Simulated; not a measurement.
Input:

Input:
```yaml
crystal:
  periodic: [false, false, false]
  atoms:
    - {symbol: B, position_ang: [-0.00000000, -0.00000000, 0.00000000]}
    - {symbol: H, position_ang: [-1.14940675, -0.10568714, -0.28676459]}
    - {symbol: H, position_ang: [0.42885717, -0.56396088, 0.95528489]}
    - {symbol: H, position_ang: [0.72054958, 0.66964802, -0.66852031]}
basis:
  gaussian:
    orbitals: aug-cc-pVDZ
magnetization: {spin_polarized: false}
correlation: {method: ccsd_t, electrons: outside_noble_gas}
output: {forces: true}
```

**Question.** What final total energy does it print?

**Answer.** -26.51237 Eh (CCSD(T)/aug-cc-pVDZ). The basis has 50 functions.
